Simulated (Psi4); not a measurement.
**SiNH4O (SMILES N[SiH]O): UB2PLYP/6-311+G(d,p) (density fitting, density fitting for correlation, sweep point 7)**

Aim: the vertical ionisation energy of SiNH4O at UB2PLYP/6-311+G** (density fitting, density fitting for correlation, sweep point 7), from 2 runs. Input form: a Python script.

The results are computed with Psi4 1.11.

4 further runs of the same task are left out: 4 set aside as unsound or not needed.

### 1 The structure to begin with

SiNH4O has 7 atoms, charge 0, and is taken as a doublet. SMILES: `N[SiH]O`. The coordinates come from a PBE0-D4/def2-TZVP relaxation. This is one conformer, not always the lowest.

Bond lengths: N1–Si2 1.723 Å, Si2–O3 1.649 Å, N1–H4 1.008 Å, N1–H5 1.009 Å, Si2–H6 1.500 Å, O3–H7 0.961 Å. Angles: N1–Si2–O3 109.4°, N1–Si2–H6 104.3°, O3–Si2–H6 112.7°, Si2–N1–H4 120.5°, Si2–N1–H5 118.7°, Si2–O3–H7 115.8°, H4–N1–H5 110.8°.

### 2 The energy at UB2PLYP/6-311+G(d,p) (density fitting, density fitting for correlation, sweep point 7)

The input, job.py:

```python
import psi4

psi4.set_memory('1600 MB')
psi4.set_num_threads(1)
psi4.core.set_output_file('output.dat', False)

molecule = psi4.geometry("""
0 2
N     -1.31317068     1.03613683    -1.08697047
Si     0.55387873     0.30046645     1.47644302
O      3.06683653    -1.27065185     0.51079297
H     -0.67255353     2.20738909    -2.44681739
H     -3.18570030     1.27216363    -0.81806244
H     -1.13213492    -1.25080972     3.14582708
H      2.79849542    -2.42338478    -0.86738429
units bohr
symmetry c1
""")

options = {'basis': '6-311+G**', 'reference': 'uks', 'puream': True, 'scf_type': 'df', 'num_frozen_docc': 7, 'dft_radial_points': 150, 'dft_spherical_points': 974, 'maxiter': 150}
psi4.set_options(options)

e_tot = psi4.energy('b2plyp')
print('E =', round(e_tot, 9))
```

Run with:

```
python job.py
```

output.dat:

```text
[...]
  Running in c1 symmetry.
[...]
  Nuclear repulsion =  111.033668838006434
[...]
  Multiplicity = 2
[...]
  Nalpha       = 17
  Nbeta        = 16
[...]
    Number of basis functions: 98
[...]
   @DF-UKS iter   1:  -421.24550911574926   -4.00001e-01   9.10811e-03 DIIS/ADIIS
[...]
   @DF-UKS iter   9:  -421.54527971409499   -6.19094e-08   6.33983e-07 DIIS
[...]
   @S^2 Observed:                7.528377909E-01
[...]
    Orbital Energies [Eh]
    ---------------------
    Alpha Occupied:
       1A    -67.248754     2A    -19.723150     3A    -14.828614
       4A     -5.650547     5A     -3.908632     6A     -3.904204
       7A     -3.902847     8A     -1.148764     9A     -0.986069
      10A     -0.643518    11A     -0.579810    12A     -0.560926
      13A     -0.462271    14A     -0.443590    15A     -0.401800
      16A     -0.368826    17A     -0.242323
    Alpha Virtual:
      18A      0.019438    19A      0.033152    20A      0.048757
      21A      0.058917    22A      0.106739    23A      0.111088
      24A      0.130420    25A      0.140360    26A      0.159571
[...]
  @DF-UKS Final Energy:  -421.54527971409499
   => Energetics <=
    Nuclear Repulsion Energy =            111.0336688380064345
    One-Electron Energy =                -802.5077585215824456
    Two-Electron Energy =                 288.0906734313888364
    DFT Exchange-Correlation Energy =     -18.1618634619077817
    Empirical Dispersion Energy =           0.0000000000000000
    VV10 Nonlocal Energy =                  0.0000000000000000
    Total Energy =                       -421.5452797140949883
[...]
 Multipole Moments:
 ------------------------------------------------------------------------------------
     Multipole            Electronic (a.u.)      Nuclear  (a.u.)        Total (a.u.)
 ------------------------------------------------------------------------------------
 L = 1.  Multiply by 2.5417464519 to convert [e a0] to [Debye]
 Dipole X            :          1.7961983           -2.4866306           -0.6904323
 Dipole Y            :          0.3851006           -0.1750497            0.2100508
 Dipole Z            :          0.9577329           -1.5405283           -0.5827954
 Magnitude           :                                                    0.9276145
[...]
```

The script printed:

```text
E = -421.701945001
```

It took 35 s on 1 thread of Intel Xeon Platinum 8488C (Sapphire Rapids), shared host; peak memory 1.4 GiB.

### 3 The singlet cation

The input, calc.py:

```python
import psi4

psi4.set_memory(1600000000)
psi4.set_num_threads(1)
psi4.core.set_output_file('psi4.out', False)

mol = psi4.geometry("""
1 1
N     -1.31317068     1.03613683    -1.08697047
Si     0.55387873     0.30046645     1.47644302
O      3.06683653    -1.27065185     0.51079297
H     -0.67255353     2.20738909    -2.44681739
H     -3.18570030     1.27216363    -0.81806244
H     -1.13213492    -1.25080972     3.14582708
H      2.79849542    -2.42338478    -0.86738429
units au
symmetry c1
""")

psi4.set_options(dict(basis='6-311+G**', puream=True, scf_type='df', num_frozen_docc=7, dft_radial_points=150, dft_spherical_points=974))

e, wfn = psi4.energy('b2plyp', return_wfn=True)
print(f'total energy {e:.8f} hartree = {e * 27.211386:.5f} eV')
```

Run with:

```
python calc.py
```

psi4.out:

```text
[...]
  Running in c1 symmetry.
[...]
  Nuclear repulsion =  111.033668838006434
[...]
  Multiplicity = 1
[...]
  Nalpha       = 16
  Nbeta        = 16
[...]
    Number of basis functions: 98
[...]
   @DF-RKS iter   1:  -420.98058679537201   -1.35079e-01   8.62195e-03 DIIS/ADIIS
[...]
   @DF-RKS iter   9:  -421.25865076152269   -2.05562e-08   3.09703e-07 DIIS
[...]
    Orbital Energies [Eh]
    ---------------------
    Doubly Occupied:
       1A    -67.557436     2A    -19.958446     3A    -15.089559
       4A     -5.954213     5A     -4.211684     6A     -4.207358
       7A     -4.206363     8A     -1.377812     9A     -1.227400
      10A     -0.879196    11A     -0.817910    12A     -0.798285
      13A     -0.702617    14A     -0.670117    15A     -0.630541
      16A     -0.591687
[...]
  @DF-RKS Final Energy:  -421.25865076152269
   => Energetics <=
    Nuclear Repulsion Energy =            111.0336688380064345
    One-Electron Energy =                -793.9178180505267619
    Two-Electron Energy =                 279.6326007715396145
    DFT Exchange-Correlation Energy =     -18.0071023205419500
    Empirical Dispersion Energy =           0.0000000000000000
    VV10 Nonlocal Energy =                  0.0000000000000000
    Total Energy =                       -421.2586507615226878
[...]
 Multipole Moments:
 ------------------------------------------------------------------------------------
     Multipole            Electronic (a.u.)      Nuclear  (a.u.)        Total (a.u.)
 ------------------------------------------------------------------------------------
 L = 1.  Multiply by 2.5417464519 to convert [e a0] to [Debye]
 Dipole X            :          1.4757481           -2.4866306           -1.0108825
 Dipole Y            :          0.9139600           -0.1750497            0.7389102
 Dipole Z            :          1.6502214           -1.5405283            0.1096931
 Magnitude           :                                                    1.2569424
[...]
```

Standard output:

```text
total energy -421.41867172 hartree = -11467.38614 eV
```

Run time: 23 s. Hardware: 1 thread of Intel Xeon Platinum 8488C (Sapphire Rapids), shared host; peak memory 1.4 GiB.

### 4 What came out

At UB2PLYP/6-311+G** (density fitting, density fitting for correlation, sweep point 7), 7 core orbitals frozen:

| quantity | value |
| --- | --- |
| doublet SiNH4O: total energy | -421.70195 Eh |
| doublet SiNH4O: HOMO energy (SCF part's orbitals) (highest over α and β) | -6.59 eV |
| doublet SiNH4O: LUMO energy (SCF part's orbitals) (lowest over α and β) | -0.70 eV |
| doublet SiNH4O: ⟨S²⟩ | 0.753 |
| singlet cation: total energy | -421.41867 Eh |
| singlet cation: HOMO energy (SCF part's orbitals) | -16.10 eV |
| singlet cation: LUMO energy (SCF part's orbitals) | -8.89 eV |
| singlet cation: HOMO–LUMO gap (SCF part's orbitals) | 7.22 eV |
| vertical ionisation energy (to the singlet cation) | 7.708 eV |

In words: The vertical ionisation energy comes to 7.71 eV (178 kcal/mol). Only the singlet of the ionised species was computed; a triplet could lie lower.
